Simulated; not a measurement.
# HO2: harmonic frequencies at the relaxed geometry from a Python script

At which frequencies does HO2 vibrate? The task is harmonic frequencies at the relaxed geometry, for HO2.

Program: the Python package of the program. Level of theory: CAM-B3LYP/def2-TZVP. These are calculated values, not measurements.

## (1) Starting point

Bond lengths: O1–O2 1.316 Å, O1–H3 0.990 Å. Angles: O2–O1–H3 104.5°.

Input file ho2.xyz:

```xyz
3

O    -0.15680    0.45190    0.00000
O     0.99470   -0.18510    0.00000
H    -0.83800   -0.26680    0.00000
```

## (2) Script

Contents of freq_ho2.py:

```python
import itertools

import dft as az
from ase.data import atomic_numbers, covalent_radii
import numpy as np

BASIS_SET = 'def2-TZVP'
XC = 'cam_b3lyp'

system = az.Crystal.molecule_from_extxyz('ho2.xyz')

job = (
    system.calculation()
    .basis(gaussian=BASIS_SET)
    .functional(XC)
    .spin('collinear', total=1)
)
symbols = [site.symbol for site in system.cartesian_sites]
start = np.array([site.position_ang for site in system.cartesian_sites], dtype=float)
summary = job.relax(force_tolerance=0.003).run(threads=1, backend='cpu').report
end = np.array(summary['positions_ang'])

radius = [covalent_radii[atomic_numbers[s]] for s in symbols]
span = lambda where, i, j: np.linalg.norm(where[i] - where[j])
bonded = [(i, j) for i, j in itertools.combinations(range(len(symbols)), 2) if min(span(start, i, j), span(end, i, j)) < 1.2 * (radius[i] + radius[j])]
print('pair        before    after (A)')
for i, j in bonded:
    print(f'{symbols[i]}{i}-{symbols[j]}{j}'.ljust(10), f'{span(start, i, j):8.4f} {span(end, i, j):8.4f}')

minimum = az.Crystal.molecule()
for symbol, place in zip(symbols, end):
    minimum = minimum.atom(symbol, place.tolist())
vibrating = (
    minimum.calculation()
    .basis(gaussian=BASIS_SET)
    .functional(XC)
    .spin('collinear', total=1)
    .phonons(temperatures=(200, 600, 100))
)
vib = vibrating.run(threads=1, backend='cpu').report['vibrations']
sums = vib['harmonic_sums']
modes = [m['omega_inv_cm'] for m in sums['modes_at_gamma'] if m['rigid_motion'] == 'no']
for number, w in enumerate(modes, start=1):
    print(f'mode {number:2d} {w:9.1f} 1/cm {w / 8065.544 * 1000:8.2f} meV')
print('imaginary modes:', sum(w < 0 for w in modes), ' zero-point energy:', round(sums['zero_point_energy_ev'], 4), 'eV')
print('T (K)   F_vib (eV)   S_vib (meV/K)   C_vib (meV/K)')
for row in zip(sums['temperatures_k'], sums['vibrational_free_energy_ev'], vib['entropy_ev_per_k'], vib['heat_capacity_ev_per_k']):
    print(f'{row[0]:6.1f} {row[1]:11.4f} {1000 * row[2]:13.4f} {1000 * row[3]:15.4f}')
```

## (3) The input behind the calls

The package turns the script's settings into the engine's input (first run):

```yaml
crystal:
  periodic: [false, false, false]
  atoms:
    - { symbol: O, position_ang: [-0.1568, 0.4519, 0.0] }
    - { symbol: O, position_ang: [0.9947, -0.1851, 0.0] }
    - { symbol: H, position_ang: [-0.838, -0.2668, 0.0] }
basis:
  gaussian:
    orbitals: def2-TZVP
hamiltonian:
  xc: cam_b3lyp
magnetization:
  spin_polarized: true
  initial_magnetization: 1.0
relax:
  f_tol: 0.003
```

## (4) Running it

Command:

```console
python freq_ho2.py
```

What it wrote:

```text
pair        before    after (A)
O0-O1        1.3159   1.3135
O0-H2        0.9902   0.9756
mode  1    1221.5 1/cm   151.45 meV
mode  2    1448.4 1/cm   179.58 meV
mode  3    3625.4 1/cm   449.49 meV
imaginary modes: 0  zero-point energy: 0.3903 eV
T (K)   F_vib (eV)   S_vib (meV/K)   C_vib (meV/K)
 200.0      0.3903        0.0002          0.0013
 300.0      0.3902        0.0024          0.0125
 400.0      0.3896        0.0087          0.0340
 500.0      0.3883        0.0189          0.0578
 600.0      0.3858        0.0314          0.0795
```

Wall time 26 s (1 thread of Arm Neoverse V1, shared host); peak memory 0.19 GiB.

## (5) Inputs of later runs

The engine's inputs for the other runs:

Run 2, against run 1:

```diff
@@ -4,3 +4,3 @@
-    - { symbol: O, position_ang: [-0.1568, 0.4519, 0.0] }
-    - { symbol: O, position_ang: [0.9947, -0.1851, 0.0] }
-    - { symbol: H, position_ang: [-0.838, -0.2668, 0.0] }
+    - { symbol: O, position_ang: [-0.1590849461680166, 0.4410599482609111, 3.0030824934630097e-12] }
+    - { symbol: O, position_ang: [0.997320581398151, -0.1818404957148431, -5.436156006323645e-13] }
+    - { symbol: H, position_ang: [-0.8383356352301342, -0.2592194525460679, -2.459466892830645e-12] }
@@ -15,2 +15,5 @@
-relax:
-  f_tol: 0.003
+phonons:
+  temperatures:
+    t_min: 200.0
+    t_max: 600.0
+    t_step: 100.0
```

Lines on the test bed's own set-up are left out of the output.

## (6) What each run gave

From the records of these 2 runs:

```csv
run,kind of run,energy from run 2 (eV),<S²>,SCF cycles in all,CPU time (s)
1,relaxation,0.0000,0.75,91,13
2,phonons,0.0000,0.75,116,13
```

## (7) The relaxation of run 1, step by step

The steps of the relaxation:

| step | energy from step 1 (eV) | largest force component (eV/Å) |
| --- | --- | --- |
| 1 | 0.0000 | 0.6966 |
| 2 | -0.0059 | 0.2428 |
| 3 | -0.0066 | 0.0332 |
| 4 | -0.0066 | 0.0081 |
| 5 | -0.0066 | 0.0043 |
| 6 | -0.0066 | 0.0003 |

Step 1 is the start.

Before: Bond lengths: O1–O2 1.316 Å, O1–H3 0.990 Å. Angles: O2–O1–H3 104.5°.

After: Bond lengths: O1–O2 1.313 Å, O1–H3 0.976 Å. Angles: O2–O1–H3 105.8°.

## (8) Harmonic frequencies

Frequencies (cm⁻¹; negative: imaginary): 1222, 1448, 3625.

## (9) Results

| quantity | value |
| --- | --- |
| runs compared | 2 |
| moves of the relaxation of run 1 | 5 |
| energy gained in run 1 | 0.007 eV |
| last largest force component of run 1 | 0.0003 eV/Å |
| highest frequency | 3625 cm⁻¹ |
| imaginary modes | 0 |
| zero-point energy | 0.390 eV |

In words: Run 1: After 5 moves the largest shift is 0.011 Å, of atom 1 (O). All frequencies are real, so the geometry is a minimum. The values are harmonic; measured fundamentals also hold anharmonic shifts, mostly downward for stretches. The frequencies are harmonic and unscaled, in a modest basis. The species is open-shell (spin multiplicity 2).
